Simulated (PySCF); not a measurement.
Gas-phase reaction: C4H8 (1-butene) + 2 C4H2 = 6 C2H2 (acetylene)

Energies from PySCF (xtb for GFN2), thermal terms from the rigid-rotor harmonic-oscillator model, ideal gas at 1 bar. The comparison is the NASA 1993 polynomial table, which mixes measured and estimated data. After a fit of one offset per element over all species, the range-separated, M06-2X, PBE0/def2-QZVP and CCSD(T)/def2-TZVPP enthalpies, where run, lie to one side of the table for C4H2 (+23 kJ/mol): a fault of the table's entry, another state or a shared error of the levels is possible; this was not checked at source. S°(298 K) at PBE0/def2-TZVP differs from the NASA 1993 table for C4H8 (1-butene) (-15 J/mol/K); whether the harmonic model or the table's entry is off was not settled. † marks an energy on the PBE0/def2-TZVP geometry and frequencies; other levels use their own. MP2 freezes the core. 6-31G* has spherical d functions here. All species are closed-shell singlets. B3LYP is the form with VWN-RPA correlation. MP2 isn't extrapolated to the basis-set limit; its ΔH°(298 K) is 509.2 kJ in def2-SVP and 474.5 kJ in def2-TZVPP. The harmonic model lacks anharmonicity and excited electronic states, which grow with temperature; levels with a mode under 35 cm⁻¹ are left out. Internal rotation in C4H8 (1-butene) is treated as a harmonic vibration of one conformer, which makes the entropy rough. The table's entry may be an old estimate for C4H2 (not checked at source).

```
level               ΔH°(298 K), kJ  minus table  ΔG°(1400 K), kJ
------------------  --------------  -----------  ---------------
table                        469.7            -            -99.9
B3LYP/6-31G*                 556.5         86.8            -65.2
GFN2-xTB                     542.6         72.9            -38.1
HF/6-31G*                    464.7         -5.0           -135.9
M06-2X/def2-TZVP†            474.9          5.2           -119.3
MP2/def2-SVP†                509.2         39.5            -85.0
MP2/def2-TZVPP†              474.5          4.8           -119.8
PBE/def2-SVP                 605.0        135.3             15.3
PBE0/def2-QZVP†              542.2         72.5            -52.0
r2SCAN/def2-TZVP†            541.6         71.9            -52.6
LDA/def2-TZVP†               671.1        201.4             76.8
ωB97M-V/def2-TZVP†           469.3         -0.4           -124.9
```
